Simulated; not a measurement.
Stretching the Li1–H2 bond in LiH (multiplicity 1 held). Energies count from the point at 1.591 Å.


Unrestricted levels (U-) break spin symmetry where that is lower. Active spaces are followed from rest. Full CI gives the lowest state of the spin. With two correlated electrons CCSD equals full CI. Levels need not reach the same state.

Frozen-core correlation.

Codes used: unnamed code (Gaussian basis) for Hartree–Fock, density functionals and correlated methods. Each number belongs to the level named beside it.

Q: What energy at R = 6.363 Å does U-CCSD(T)/cc-pVTZ give?

A: 56.3 kcal/mol

Doubts at one or more of the structures used: a spin-contaminated determinant (U-CCSD(T)/cc-pVTZ).

The program is a quantum-chemistry and plane-wave code.
